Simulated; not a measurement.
Stretching the S1–H2 bond in H2S (SMILES S) (multiplicity 1 held, fragments rigid). Energies count from the point at 1.343 Å.
Geometry at that point (charge 0, multiplicity 1):
```xyz
3

S     -0.0004     0.1031     0.0000
H     -0.9673    -0.8283     0.0000
H      0.9732    -0.8214     0.0000
```

Signs of static correlation in cc-pV(D+d)Z, with CASSCF(4,3), from runs.

```tsv
R (Å)	T1 of restricted CCSD	⟨S²⟩ of UHF	largest double amplitude of restricted CCSD	weight of the CASSCF reference in MRCISD	CASSCF natural occupations
1.074	0.008	0.000	0.044	0.939	2.00 1.98 0.02
1.208	0.008	0.000	0.045	0.936	2.00 1.98 0.02
1.343	0.008	0.000	0.053	0.935	2.00 1.98 0.02
1.477	0.008	0.000	0.054	0.935	2.00 1.97 0.04
1.611	0.009	0.000	0.087	0.935	2.00 1.95 0.05
1.813	0.012	0.055	0.150	0.935	2.00 1.91 0.09
2.014	0.015	(withheld)	(withheld)	0.935	2.00 1.84 0.16
2.350	0.021	0.832	0.355	0.936	2.00 1.68 0.32
2.685	0.027	0.944	0.494	0.936	2.00 1.49 0.51
3.088	0.033	0.989	0.641	0.936	2.00 1.30 0.70
3.625	0.036	1.006	0.777	0.936	2.00 1.14 0.86
4.296	0.036	1.009	0.863	0.936	2.00 1.05 0.95
```

### Question
Fill in the missing entries.

### Answer

- 2.014, ⟨S²⟩ of UHF: 0.512
- 2.014, largest double amplitude of restricted CCSD: 0.222

Doubts at one or more of the structures used: active orbitals that take no part (SC-NEVPT2 on CASSCF(4,3)/cc-pV(D+d)Z); a restricted determinant that unrestricted orbitals would lower (R-CCSD(T)/cc-pV(D+d)Z); other coupled-cluster roots lie near (R-CCSD(T)/cc-pV(D+d)Z); a spin-contaminated determinant (U-CCSD(T)/cc-pV(D+d)Z); T1 above 0.05 (U-CCSD(T)/cc-pV(D+d)Z).
